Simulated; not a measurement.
A run for the program: R-PBE/def2-TZVPPD on H2S (SMILES S) with ghost functions, monomers drawn apart or pushed together. Files ending in .json are basis or fitting sets from the Basis Set Exchange.

Input:
```yaml
crystal:
  periodic: [false, false, false]
  atoms:
    - {symbol: S, position_ang: [0.59624197, 0.39125548, 0.22883725]}
    - {symbol: H, position_ang: [0.16097036, 0.80605790, 1.43809472]}
    - {symbol: H, position_ang: [-0.63877004, 0.04382232, -0.16652665]}
basis:
  gaussian:
    orbitals: def2-TZVPPD.json
    ghost_atoms:
      - {symbol: C, position_ang: [-0.49467933, -1.32344971, 4.69994630]}
      - {symbol: S, position_ang: [-0.54452315, 0.46906449, 5.03116100]}
      - {symbol: H, position_ang: [-0.08661337, -1.86551814, 5.54981002]}
      - {symbol: H, position_ang: [-1.52825467, -1.63054637, 4.54955473]}
      - {symbol: H, position_ang: [0.07251245, -1.53632273, 3.79629692]}
      - {symbol: H, position_ang: [0.77502998, 0.64271192, 5.21187729]}
hamiltonian:
  xc: {name: PBE}
scf: {lower_state_search: off}
```

The log:

```
WARN dft: RAYON_NUM_THREADS=1 ignored (pool sized by the plan → 1); use --threads N
Functional definition: PBE
these checks for a lower state are left out or cut short: stability, starts, cluster_reference, orbital_swaps, neighbouring_geometries, increment
integrals: 0.16 GiB planned
1115 factors; their error is unknown
mean field: 1.02 GiB planned
mean field evaluation 1: about -10862.8045 eV, gradient 1.6e1 eV
mean field evaluation 2: about -10862.7243 eV, gradient 1.9e1 eV
mean field evaluation 4: about -10863.5928 eV, gradient 9.6e-1 eV
mean field evaluation 8: about -10863.5833 eV, gradient 7.1e-3 eV
mean field -10863.58333554 eV, -399.2293239799 hartree, gradient 1.2e-6 eV, S^2 0.000000; 0 other end points of the search recorded, 0 dependent functions left out
reference -10863.58338797 eV, -399.2293259067 hartree; 9, 9 occupied and 232, 232 virtual orbitals, 1115 factors
Total energy: -10863.58338797 eV, -399.2293259067 hartree
Checks for a lower state left out: stability, starts, cluster_reference, orbital_swaps, neighbouring_geometries, increment
```

Self-consistency was reached.

Cost: very roughly 1.3 core-seconds.
